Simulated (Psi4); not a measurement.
# C2H5B (SMILES B[C]C): UOMP3/3-21G (density fitting, density fitting for correlation), part 2 of 2

Psi4 1.11. Earlier steps stand in the parts before.

### 3 The doublet anion

Contents of c2h5b.xyz:

```xyz
8
C2H5B
B     -0.914510     0.882590    -0.947350
C     -0.207300    -0.217660    -0.286340
C      0.690410    -0.725130     0.716830
H     -1.627420     0.694220    -1.863460
H     -0.781470     1.994140    -0.565440
H      0.887250    -0.003600     1.522990
H      1.651170    -0.979070     0.255000
H      0.301870    -1.645470     1.167750
```

Contents of calc.py:

```python
import psi4

psi4.set_memory(1600000000)
psi4.set_num_threads(1)
psi4.set_output_file('c2h5b.out', False)

with open('c2h5b.xyz') as f:
    atoms = ''.join(f.readlines()[2:])
molecule = psi4.geometry('-1 2\n' + atoms + '')

psi4.set_options({
    'reference': 'uhf',
    'scf_type': 'df',
    'mp_type': 'df',
})

E, wfn = psi4.energy('omp3/3-21G', return_wfn=True)
psi4.oeprop(wfn, 'MAYER_INDICES', 'MULTIPOLE(3)', 'MBIS_CHARGES', 'ESP_AT_NUCLEI', title='OMP3')
print(f'omp3/3-21G energy: {E:.10f} Eh')
for k, v in sorted(psi4.core.scalar_variables().items()):
    print(f'{k:45s} {v:18.10f}')
```

Command:

```console
$ python calc.py
```

c2h5b.out:

```text
Psi4 1.11 release

    For method 'OMP3', SCF Algorithm Type (re)set to DISK_DF.

   => Loading Basis Set <=

    Name: 3-21G
    Role: ORBITAL
    Keyword: BASIS

         ---------------------------------------------------------
                                   SCF
                              UHF Reference
                        1 Threads,   1525 MiB Core
         ---------------------------------------------------------

  ==> Geometry <==

    Molecular point group: c1
    Full point group: C1

    Geometry (in Angstrom), charge = -1, multiplicity = 2:

       Center              X                  Y                   Z               Mass
    ------------   -----------------  -----------------  -----------------  -----------------
         B           -0.818725369343     0.920945709297    -0.828920861045    11.009305360000
         C           -0.111515369343    -0.179304290703    -0.167910861045    12.000000000000
         C            0.786194630657    -0.686774290703     0.835259138955    12.000000000000
[... 4 lines of this table left out ...]
         H            0.397654630657    -1.607114290703     1.286179138955     1.007825032230

  Running in c1 symmetry.

  Rotational constants: A =      2.69491  B =      0.25955  C =      0.24760 [cm^-1]
  Rotational constants: A =  80791.42129  B =   7781.09165  C =   7422.76831 [MHz]
  Nuclear repulsion =   56.276453619193667

  Charge       = -1
  Multiplicity = 2
  Electrons    = 23
  Nalpha       = 12
  Nbeta        = 11

  ==> Algorithm <==

  SCF Algorithm Type is DISK_DF.
  DIIS enabled.
  MOM disabled.
  Fractional occupation disabled.
  Guess Type is SAD.
  Energy threshold   = 1.00e-08
  Density threshold  = 1.00e-08
  Integral threshold = 1.00e-12

  ==> Primary Basis <==

  Basis Set: 3-21G
    Blend: 3-21G
    Number of shells: 25
    Number of basis functions: 37
    Number of Cartesian functions: 37
    Spherical Harmonics?: false
    Max angular momentum: 1

   => Loading Basis Set <=

    Name: (3-21G AUX)
    Role: JKFIT
    Keyword: DF_BASIS_SCF

  ==> Integral Setup <==

  ==> DiskDFJK: Density-Fitted J/K Matrices <==

    J tasked:                  Yes
    K tasked:                  Yes
    wK tasked:                  No
    Integrals threads:           1
    Memory [MiB]:             1144
    Algorithm:                Core
    Integral Cache:           SAVE
    Schwarz Cutoff:          1E-12
    Fitting Condition:       1E-10

   => Auxiliary Basis Set <=

  Basis Set: (3-21G AUX)
    Blend: DEF2-UNIVERSAL-JKFIT
    Number of shells: 105
    Number of basis functions: 367
    Number of Cartesian functions: 367
    Spherical Harmonics?: false
    Max angular momentum: 4

  Minimum eigenvalue in the overlap matrix is 1.1019515489E-02.
  Reciprocal condition number of the overlap matrix is 2.6143721660E-03.
    Using symmetric orthogonalization.

  ==> Pre-Iterations <==

  SCF Guess: Superposition of Atomic Densities via on-the-fly atomic UHF (no occupation information).

   -------------------------
    Irrep   Nso     Nmo
   -------------------------
     A         37      37
   -------------------------
    Total      37      37
   -------------------------

  ==> Iterations <==

                           Total Energy        Delta E     RMS |[F,P]|

   @DF-UHF iter SAD:  -101.60584725257517   -1.01606e+02   0.00000e+00
   @DF-UHF iter   1:  -102.50878245212976   -9.02935e-01   1.03797e-02 DIIS/ADIIS
   @DF-UHF iter   2:  -102.61290947267494   -1.04127e-01   4.31476e-03 DIIS/ADIIS
   @DF-UHF iter   3:  -102.62915402669091   -1.62446e-02   1.15959e-03 DIIS/ADIIS
   @DF-UHF iter   4:  -102.63174868881475   -2.59466e-03   5.63728e-04 DIIS/ADIIS
   @DF-UHF iter   5:  -102.63288894650228   -1.14026e-03   3.84542e-04 DIIS/ADIIS
   @DF-UHF iter   6:  -102.63391003839362   -1.02109e-03   3.46495e-04 DIIS/ADIIS
   @DF-UHF iter   7:  -102.63549393587134   -1.58390e-03   2.97298e-04 DIIS/ADIIS
   @DF-UHF iter   8:  -102.63749548587677   -2.00155e-03   1.37641e-04 DIIS/ADIIS
   @DF-UHF iter   9:  -102.63752768143044   -3.21956e-05   8.67315e-05 DIIS
   @DF-UHF iter  10:  -102.63759770782639   -7.00264e-05   5.15615e-05 DIIS
   @DF-UHF iter  11:  -102.63761406188193   -1.63541e-05   2.96239e-05 DIIS
   @DF-UHF iter  12:  -102.63762561044284   -1.15486e-05   3.39355e-06 DIIS
   @DF-UHF iter  13:  -102.63762571671506   -1.06272e-07   1.43500e-06 DIIS
   @DF-UHF iter  14:  -102.63762573324210   -1.65270e-08   5.70236e-07 DIIS
   @DF-UHF iter  15:  -102.63762573697154   -3.72944e-09   1.74496e-07 DIIS
   @DF-UHF iter  16:  -102.63762573725423   -2.82682e-10   4.86152e-08 DIIS
   @DF-UHF iter  17:  -102.63762573725822   -3.99325e-12   3.64595e-08 DIIS
   @DF-UHF iter  18:  -102.63762573727419   -1.59730e-11   5.37946e-09 DIIS
  Energy and wave function converged.

  ==> Post-Iterations <==

   @Spin Contamination Metric:   2.729272640E-01
   @S^2 Expected:                7.500000000E-01
   @S^2 Observed:                1.022927264E+00
   @S   Expected:                5.000000000E-01
   @S   Observed:                5.000000000E-01

    Orbital Energies [Eh]
    ---------------------

    Alpha Occupied:

       1A    -10.974774     2A    -10.896443     3A     -7.230518
       4A     -0.823301     5A     -0.589668     6A     -0.409518
       7A     -0.388162     8A     -0.382415     9A     -0.269619
      10A     -0.234291    11A     -0.085103    12A     -0.082882

    Alpha Virtual:

      13A      0.432590    14A      0.459698    15A      0.517750
      16A      0.534411    17A      0.572892    18A      0.629403
      19A      0.655833    20A      0.711663    21A      0.888677
[... 4 lines of this table left out ...]
      34A      1.717782    35A      1.787418    36A      2.117263
[... 17 lines left out ...]
    Final Occupation by Irrep:
[... 6 lines left out ...]
  @DF-UHF Final Energy:  -102.63762573727419
[... 3 lines left out ...]
    Nuclear Repulsion Energy =             56.2764536191936671
    One-Electron Energy =                -253.4749072573884519
    Two-Electron Energy =                  94.5608279009206001
    Total Energy =                       -102.6376257372741918
[... 23 lines left out ...]
 Dipole X            :         -0.4905551            1.6341820            1.1436269
 Dipole Y            :         -0.4654543           -0.6420239           -1.1074782
 Dipole Z            :         -0.6460821            1.8301451            1.1840630
[... 47 lines left out ...]
  DIE_IF_NOT_CONVERGED          => (empty)
[... 9 lines left out ...]
  E_CONVERGENCE                 => 1e-06           !
[... 16 lines left out ...]
  LS_THC_WEIGHTS_TOLERANCE      => (empty)
[... 1 line left out ...]
  MAX_MOGRAD_CONVERGENCE        => (empty)
[... 1 line left out ...]
  MBIS_D_CONVERGENCE            => (empty)
[... 30 lines left out ...]
  PCG_CONVERGENCE               => (empty)
[... 22 lines left out ...]
  RMS_MOGRAD_CONVERGENCE        => (empty)
  R_CONVERGENCE                 => (empty)
[... 15 lines left out ...]
	Warning: cc_lambda option is changed to TRUE
	For this residual convergence, default PCG convergence is:     1.00e-07
	For this energy convergence, default RMS orbital gradient is:     3.16e-07
	For this energy convergence, default MAX orbital gradient is:     2.00e-06
[... 33 lines left out ...]
	DF-SCS-MP2 Total Energy (a.u.)     :  -102.85847187312608
	DF-SOS-MP2 Total Energy (a.u.)     :  -102.86004420567066
	DF-SCS(N)-MP2 Total Energy (a.u.)  :  -102.71965993783365
[... 1 line left out ...]
	DF-MP2 Total Energy (a.u.)         :  -102.85532720803690
[... 12 lines left out ...]
	DF-MP2.5 Total Energy (a.u.)       :  -102.86833649037828
[... 1 line left out ...]
	DF-MP3 Total Energy (a.u.)         :  -102.88134577271965
[... 21 lines left out ...]
 ======================== DF-OMP3 ITERATIONS ARE CONVERGED ====================
[... 12 lines left out ...]
	DF-MP2.5 Total Energy (a.u.)       :  -102.87280857662438
[... 1 line left out ...]
	DF-MP3 Total Energy (a.u.)         :  -102.89028994521186
[... 3 lines left out ...]
	================ DF-OMP3 FINAL RESULTS ================================
[... 6 lines left out ...]
	DF-OMP3 Total Energy (a.u.)        :  -102.89028994441618
[... 15 lines left out ...]
 Dipole X            :         -0.5200349            1.6341820            1.1141471
 Dipole Y            :         -0.4243766           -0.6420239           -1.0664004
 Dipole Z            :         -0.6764948            1.8301451            1.1536502
[... 9 lines left out ...]
 L = 3.  Multiply by 0.7117614979 to convert [e a0^3] to [Debye ang^2]
 Octupole XXX        :         -3.0981823           17.4929985           14.3948162
 Octupole XXY        :         -7.7178483            0.7351651           -6.9826833
 Octupole XXZ        :         13.9402390           -7.2049972            6.7352418
[... 6 lines of this table left out ...]
 Octupole ZZZ        :          3.0464340           12.2760687           15.3225027

 ------------------------------------------------------------------------------------

 Electrostatic potentials at the nuclear coordinates:
 ---------------------------------------------
   Center     Electrostatic Potential (a.u.)
 ---------------------------------------------
    1  B           -11.680845624211
    2  C           -14.941883642545
    3  C           -14.847950967175
    4  H            -1.416982781040
    5  H            -1.414073655675
    6  H            -1.290180627004
    7  H            -1.296888239831
    8  H            -1.292384891854
 ---------------------------------------------
  ==> Computing MBIS Charges <==

  Electron Count from Grid (Expected Number): 23.00001 (23.00000)
  Difference:  0.00001

  MBIS Charges: (a.u.)
   Center  Symbol  Z      Pop.       Charge
      1       B    5    5.137266   -0.137266
      2       C    6    6.508108   -0.508108
      3       C    6    6.057196   -0.057196
[... 4 lines of this table left out ...]
      8       H    1    0.981163    0.018837

  MBIS Dipoles: [e a0]
   Center  Symbol  Z        X           Y           Z
      1       B    5   -0.032497    0.051848   -0.033469
      2       C    6    0.121118   -0.152425    0.112841
      3       C    6   -0.064382    0.039080   -0.070379
[... 4 lines of this table left out ...]
      8       H    1   -0.032386   -0.030162    0.000715

  MBIS Quadrupoles: [e a0^2]
   Center  Symbol  Z      XX        XY        XZ        YY        YZ        ZZ
      1       B    5   -5.4162    0.0707    0.0648   -5.3627    0.1089   -5.3597
      2       C    6   -5.6427    0.1538    0.0172   -5.3910    0.2352   -5.5645
      3       C    6   -4.4710    0.0505   -0.0853   -4.3923    0.0546   -4.4816
[... 4 lines of this table left out ...]
      8       H    1   -0.6152   -0.0025    0.0049   -0.6261    0.0039   -0.6193

  MBIS Octupoles: [e a0^3]
   Center  Symbol  Z      XXX       XXY       XXZ       XYY       XYZ       XZZ       YYY       YYZ       YZZ       ZZZ
      1       B    5   -0.2624    0.2752    0.0623   -0.2099    0.0225    0.1083    0.0095   -0.3652    0.2274   -0.0969
      2       C    6    0.5968   -0.2528   -0.1396    0.0770    0.2028   -0.1874   -0.7839    0.1006   -0.2595    0.3341
      3       C    6   -0.2652    0.0062    0.0691   -0.0488   -0.1483    0.0195    0.2381   -0.1644   -0.0993   -0.2287
[... 4 lines of this table left out ...]
      8       H    1   -0.0871   -0.0152   -0.0002   -0.0205   -0.0096   -0.0226   -0.0399   -0.0102   -0.0233   -0.0200

  MBIS Radial Moments:
   Center  Symbol  Z      [a0^2]      [a0^3]      [a0^4]
      1       B    5   16.138570   47.095646   160.640518
      2       C    6   16.598172   42.489486   129.079574
      3       C    6   13.344950   32.173591   92.360500
[... 4 lines of this table left out ...]
      8       H    1    1.860673    3.619501    8.349108

  MBIS Valence Widths: [a0]
   Center  Symbol  Z     Width
      1       B    5    0.634402
      2       C    6    0.540161
      3       C    6    0.506506
      4       H    1    0.438714
      5       H    1    0.440879
      6       H    1    0.401871
      7       H    1    0.401066
      8       H    1    0.401227

  MBIS Valence Charges: (a.u.)
   Center  Symbol  Z     Charge
      1       B    5   -3.428721
      2       C    6   -4.833417
      3       C    6   -4.402249
      4       H    1   -1.179788
      5       H    1   -1.183195
      6       H    1   -0.971756
      7       H    1   -0.981534
      8       H    1   -0.981163

  Mayer Bond Indices:

  Total Bond Index:
  Irrep: 1 Size: 8 x 8

                 1                   2                   3                   4                   5

    1     0.00000000000000     1.71546451178823    -0.00155890795829     0.89787114544527     0.88856347892098
    2     1.71546451178823     0.00000000000000     0.90632435053529     0.00800170458103     0.01066977854951
    3    -0.00155890795829     0.90632435053529     0.00000000000000     0.00205915993560     0.00168932355516
[... 4 lines of this table left out ...]
    8     0.01413858727415    -0.00982176549173     0.88599677457799     0.00061362596862     0.00051699027015

                 6                   7                   8

    1     0.00234137537692     0.02187777910175     0.01413858727415
    2     0.01140483808565    -0.01644731191351    -0.00982176549173
    3     0.87072005086804     0.88371985685127     0.88599677457799
[... 4 lines of this table left out ...]
    8    -0.00526286357169    -0.00531878818340     0.00000000000000

  Alpha Contribution:
  Irrep: 1 Size: 8 x 8

                 1                   2                   3                   4                   5

    1     0.00000000000000     0.82536452852223     0.00246870612053     0.43527286908728     0.42998969652261
    2     0.82536452852223     0.00000000000000     0.46359057748549     0.00419864230776    -0.00332030472694
    3     0.00246870612053     0.46359057748549     0.00000000000000     0.00187747715984     0.00128502949371
[... 4 lines of this table left out ...]
    8     0.00714660129700    -0.00691847272856     0.44463857242865     0.00003349431402     0.00024831569231

                 6                   7                   8

    1     0.00112857710461     0.01035999928942     0.00714660129700
    2     0.00860897461797    -0.00893546988469    -0.00691847272856
    3     0.43203310687329     0.44353972727575     0.44463857242865
[... 4 lines of this table left out ...]
    8    -0.00245606573667    -0.00277077222866     0.00000000000000

  Beta Contribution:
  Irrep: 1 Size: 8 x 8

                 1                   2                   3                   4                   5

    1     0.00000000000000     0.89009998326600    -0.00402761407883     0.46259827635799     0.45857378239837
    2     0.89009998326600     0.00000000000000     0.44273377304980     0.00380306227327     0.01399008327645
    3    -0.00402761407883     0.44273377304980     0.00000000000000     0.00018168277576     0.00040429406145
[... 4 lines of this table left out ...]
    8     0.00699198597716    -0.00290329276317     0.44135820214934     0.00058013165460     0.00026867457784

                 6                   7                   8

    1     0.00121279827231     0.01151777981233     0.00699198597716
    2     0.00279586346768    -0.00751184202882    -0.00290329276317
    3     0.43868694399474     0.44018012957552     0.44135820214934
[... 4 lines of this table left out ...]
    8    -0.00280679783502    -0.00254801595474     0.00000000000000

  Atomic Valences:

 #  #
 Irrep: 1
      1:    3.538697969949004
      2:    2.625596106134465
      3:    3.548950608365052
      4:    0.902051121283417
      5:    0.896035794527958
      6:    0.877189439618686
      7:    0.877936628661715
      8:    0.880862560844092
```

Wall time 27 s (1 thread of Intel Xeon Platinum 8259CL at 2.50GHz (Skylake/Cascade Lake), shared host); peak memory 0.25 GiB.

Atomic charges (e):

```
atom    MBIS
  B1  -0.137
  C2  -0.508
  C3  -0.057
  H4  -0.180
  H5  -0.183
  H6  +0.028
  H7  +0.018
  H8  +0.019
```

### 4 Outcome

This closing draws on all 2 parts.

Level: UOMP3/3-21G (density fitting, density fitting for correlation).

| quantity | value |
| --- | --- |
| triplet C2H5B: total energy | -102.88070 Eh |
| triplet C2H5B: HOMO energy (Hartree–Fock orbitals) (highest over α and β) | -9.65 eV |
| triplet C2H5B: LUMO energy (Hartree–Fock orbitals) (lowest over α and β) | 1.39 eV |
| triplet C2H5B: correlation energy | -222.6 mEh |
| triplet C2H5B: ⟨S²⟩ of the reference determinant | 2.018 |
| doublet anion: total energy | -102.89029 Eh |
| doublet anion: HOMO energy (Hartree–Fock orbitals) (highest over α and β) | -0.33 eV |
| doublet anion: LUMO energy (Hartree–Fock orbitals) (lowest over α and β) | 10.91 eV |
| doublet anion: correlation energy | -252.7 mEh |
| doublet anion: ⟨S²⟩ of the reference determinant | 1.023 |
| vertical electron affinity (to the doublet anion) | 0.261 eV |

In words: At fixed nuclei the extra electron is bound by 0.26 eV (6.0 kcal/mol). The basis has no diffuse functions, so the error can be as large as this value. ⟨S²⟩ (doublet anion) is 1.02 where a pure doublet has 0.75: the reference is spin-contaminated.
